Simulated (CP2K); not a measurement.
# PM3 run of C3HClO (SMILES O=c1cc1Cl)

Aim: the vertical ionisation energy of C3HClO at PM3, from 2 runs. 

The results are computed with CP2K 2026.2.

2 further runs of the same task are left out: 1 that didn't finish, 1 set aside as unsound or not needed.

## 1. The structure to begin with

C3HClO has 6 atoms, charge 0, and is taken as a singlet. SMILES: `O=c1cc1Cl`. The shape is that of a GFN2-xTB optimisation.

Bond lengths: O1–C2 1.186 Å, C2–C3 1.434 Å, C2–C4 1.441 Å, C3–C4 1.353 Å, C4–Cl5 1.675 Å, C3–H6 1.068 Å. Angles: O1–C2–C3 152.7°, O1–C2–C4 151.1°, C3–C2–C4 56.2°, C2–C3–C4 62.2°, C2–C4–C3 61.6°, C2–C4–Cl5 154.9°, C3–C4–Cl5 143.5°, C2–C3–H6 152.2°, C4–C3–H6 145.6°.

## 2. Energy and forces at PM3

Contents of job.inp:

```
&FORCE_EVAL
    METHOD QUICKSTEP
    &DFT
        &QS
            METHOD PM3
            EPS_DEFAULT 1.0E-10
            &SE
                &COULOMB
                    CUTOFF [angstrom] 50
                    RC_RANGE [angstrom] 0
                &END COULOMB
                &EXCHANGE
                    CUTOFF [angstrom] 50
                    RC_RANGE [angstrom] 0
                &END EXCHANGE
            &END SE
        &END QS
        &POISSON
            PERIODIC NONE
            POISSON_SOLVER ANALYTIC
        &END POISSON
        # self-consistent field
        &SCF
            SCF_GUESS ATOMIC
            EPS_SCF 1.0E-06
            MAX_SCF 40
            &OT
                MINIMIZER CG
                PRECONDITIONER FULL_SINGLE_INVERSE
            &END OT
            &OUTER_SCF
                EPS_SCF 1.0E-06
                MAX_SCF 8
            &END OUTER_SCF
        &END SCF
        # extra output
        &PRINT
            &MOMENTS
                PERIODIC F
                REFERENCE COM
                MAX_MOMENT 1
            &END MOMENTS
            &MO_CUBES
                NLUMO 5
                NHOMO -1
                WRITE_CUBE F
            &END MO_CUBES
            &HIRSHFELD OFF
            &END HIRSHFELD
        &END PRINT
    &END DFT
    &SUBSYS
        &CELL
            ABC 10 11.5 11
            PERIODIC NONE
        &END CELL
        &COORD
            SCALED T
            O    0.53800500   0.34697087   0.48499955
            C    0.52928500   0.44908826   0.49764409
            C    0.55592200   0.55547348   0.56114227
            C    0.48202200   0.56131870   0.45825045
            Cl   0.40072500   0.65302913   0.36585682
            H    0.59927500   0.60366130   0.63414318
        &END COORD
    &END SUBSYS
    &PRINT
        &FORCES ON
        &END FORCES
    &END PRINT
&END FORCE_EVAL
&GLOBAL
    PROJECT_NAME job
    RUN_TYPE ENERGY_FORCE
    PRINT_LEVEL MEDIUM
&END GLOBAL
```

On the command line:

```
$ OMP_NUM_THREADS=1 cp2k.psmp -i job.inp -o job.out
```

The program printed:

```text
CP2K| version string:                                       CP2K version 2026.2
[...]
 GLOBAL| Method name                                                        CP2K
[...]
 GLOBAL| Run type                                                   ENERGY_FORCE
[...]
                             - Atoms:                                          6
[...]
                             - Spherical basis functions:                     21
[...]
 Number of electrons:                                                         26
[...]
     1 OT CG       0.80E-01    0.0     0.39195291       -30.5663790162 -3.06E+01
[...]
    16 OT CG       0.15E+00    0.0     0.00000064       -35.9457480249 -2.40E-11
  *** SCF run converged in    16 steps ***
  Core-core repulsion energy [eV]:                           1606.26068410866310
  Core Hamiltonian energy [eV]:                             -1521.87002040286279
  Two-electron integral energy [eV]:                        -2125.04842244419888
  Electronic energy [eV]:                                   -2584.39423162496223
  Total energy [eV]:                                         -978.13354751629902
  Atomic reference energy [eV]:                               979.63090420115054
  Heat of formation [kcal/mol]:                                34.52986818822561
[...]
 SE_DIPOLE| Moment [Debye]          0.10766883      -2.82657343      -0.49412407
 SE_DIPOLE| Derivative [a.u.]       0.00000000       0.00000000       0.00000000
 *** WARNING in qs_scf_post_se.F:140 :: Printing of MO cube files not ***
 *** implemented for Semi-Empirical method.                           ***
 ENERGY| Total FORCE_EVAL ( QS ) energy [hartree]            -35.945748024900183
 FORCES| Atomic forces [hartree/bohr]
 FORCES|   Atom     x               y               z               |f|
 FORCES|      1  1.67020314E-03 -2.24707823E-02 -2.60609632E-03   2.26829754E-02
 FORCES|      2 -2.72864653E-03  1.82284743E-02 -9.18335935E-05   1.84317992E-02
 FORCES|      3 -9.25687473E-03  4.33600914E-03 -1.32828778E-02   1.67608338E-02
 FORCES|      4 -9.28951047E-03  2.27492974E-02 -9.10027899E-03   2.62038282E-02
 FORCES|      5  1.60679067E-02 -2.32888032E-02  1.95136446E-02   3.43704569E-02
 FORCES|      6  3.53692188E-03  4.45804765E-04  5.56744214E-03   6.61097348E-03
 FORCES| Sum    -1.66533454E-16  1.27675648E-15  6.10622664E-16
 FORCES| Total atomic force                                       1.42502650E-15
[...]
```

Run time: 1.1 s. Hardware: 1 thread of Arm Neoverse N1, shared host; peak memory 0.14 GiB.

## 3. The doublet cation, same level

Contents of calc.inp:

```
&GLOBAL
    PROJECT calc
    RUN_TYPE ENERGY_FORCE
    PRINT_LEVEL MEDIUM
&END
&FORCE_EVAL
    METHOD QS
    &DFT
        CHARGE 1
        MULTIPLICITY 2
        LSD T
        &QS
            METHOD PM3
            EPS_DEFAULT 1.0E-10
            &SE
                &COULOMB
                    CUTOFF [angstrom] 50
                    RC_RANGE [angstrom] 0
                &END
                &EXCHANGE
                    CUTOFF [angstrom] 50
                    RC_RANGE [angstrom] 0
                &END
            &END
        &END
        # cluster boundary conditions
        &POISSON
            PERIODIC NONE
            POISSON_SOLVER ANALYTIC
        &END
        # SCF settings
        &SCF
            SCF_GUESS ATOMIC
            EPS_SCF 1.0E-06
            MAX_SCF 80
            ADDED_MOS 2
            &DIAGONALIZATION
                ALGORITHM STANDARD
            &END
            &MIXING
                METHOD DIRECT_P_MIXING
                ALPHA 0.4
            &END
        &END
        # extra output
        &PRINT
            &MOMENTS
                PERIODIC F
                REFERENCE COM
                MAX_MOMENT 1
            &END
            &MO ON
                ENERGIES T
                OCCUPATION_NUMBERS T
                NDIGITS 6
                &EACH
                    QS_SCF 0
                &END
                ADD_LAST NUMERIC
            &END
            &HIRSHFELD OFF
            &END
        &END
    &END
    # atoms, cell and kinds
    &SUBSYS
        # vacuum box
        &CELL
            ABC 10 11.5 11
            PERIODIC NONE
        &END
        &COORD
            SCALED T
            O    0.53800500   0.34697087   0.48499955
            C    0.52928500   0.44908826   0.49764409
            C    0.55592200   0.55547348   0.56114227
            C    0.48202200   0.56131870   0.45825045
            Cl   0.40072500   0.65302913   0.36585682
            H    0.59927500   0.60366130   0.63414318
        &END
    &END
    # extra output
    &PRINT
        &FORCES ON
        &END
    &END
&END
```

On the command line:

```
$ OMP_NUM_THREADS=1 cp2k.psmp -i calc.inp > calc.out 2>&1
```

The program printed:

```text
CP2K| version string:                                       CP2K version 2026.2
[...]
 GLOBAL| Method name                                                        CP2K
[...]
 GLOBAL| Run type                                                   ENERGY_FORCE
[...]
                             - Atoms:                                          6
[...]
                             - Spherical basis functions:                     21
[...]
 Number of electrons:                                                         13
[...]
     1 P_Mix/Diag. 0.40E+00    0.0     0.36470745       -29.4547575964 -2.95E+01
[...]
    29 DIIS/Diag.  0.30E-06    0.0     0.00000089       -35.5884897247  1.13E-12
  *** SCF run converged in    29 steps ***
  Core-core repulsion energy [eV]:                           1606.26068410866310
  Core Hamiltonian energy [eV]:                             -1468.00250111576656
  Two-electron integral energy [eV]:                        -2213.34047553346682
  Electronic energy [eV]:                                   -2574.67273888250020
  Total energy [eV]:                                         -968.41205477383676
  Atomic reference energy [eV]:                               979.63090420115054
  Heat of formation [kcal/mol]:                               258.71283433521023
[...]
 SE_DIPOLE| Moment [Debye]         -1.01915500      -0.43090424      -1.68467274
 SE_DIPOLE| Derivative [a.u.]       0.00000000       0.00000000       0.00000000
 ENERGY| Total FORCE_EVAL ( QS ) energy [hartree]            -35.588489724699322
 FORCES| Atomic forces [hartree/bohr]
 FORCES|   Atom     x               y               z               |f|
 FORCES|      1  6.98673331E-04 -2.32581060E-02 -4.30172155E-03   2.36628918E-02
 FORCES|      2  4.68473210E-03 -2.98142258E-03  6.48955802E-03   8.54107480E-03
 FORCES|      3 -1.60995002E-02  6.53272629E-03 -2.34163914E-02   2.91581516E-02
 FORCES|      4 -1.99299446E-02  6.08427577E-02 -1.67357459E-02   6.61749880E-02
 FORCES|      5  2.17931240E-02 -3.95085291E-02  2.46156641E-02   5.13983954E-02
 FORCES|      6  8.85291530E-03 -1.62742624E-03  1.33486367E-02   1.60999605E-02
 FORCES| Sum     8.32667268E-17  0.00000000E+00  6.38378239E-16
 FORCES| Total atomic force                                       6.43785775E-16
[...]
```

Run time: 0.46 s. Hardware: 1 thread of Arm Neoverse N1, shared host; peak memory 0.14 GiB.

## 4. Outcome

Level: PM3.

| quantity | value |
| --- | --- |
| singlet C3HClO: total energy | -35.94575 Eh |
| singlet C3HClO: dipole moment | 2.87 D |
| singlet C3HClO: heat of formation at this unrelaxed shape | 34.5 kcal/mol |
| singlet C3HClO: largest force on an atom | 1.767 eV/Å |
| doublet cation: total energy | -35.58849 Eh |
| doublet cation: HOMO energy (highest over α and β) | -15.52 eV |
| doublet cation: LUMO energy (lowest over α and β) | -9.07 eV |
| doublet cation: heat of formation at this unrelaxed shape | 258.7 kcal/mol |
| doublet cation: largest force on an atom | 3.403 eV/Å |
| vertical ionisation energy (to the doublet cation) | 9.721 eV |

**Reading.** The vertical ionisation energy comes to 9.72 eV (938 kJ/mol). The largest force (singlet C3HClO) is 1.77 eV/Å: the shape isn't a stationary point for this species at this level.
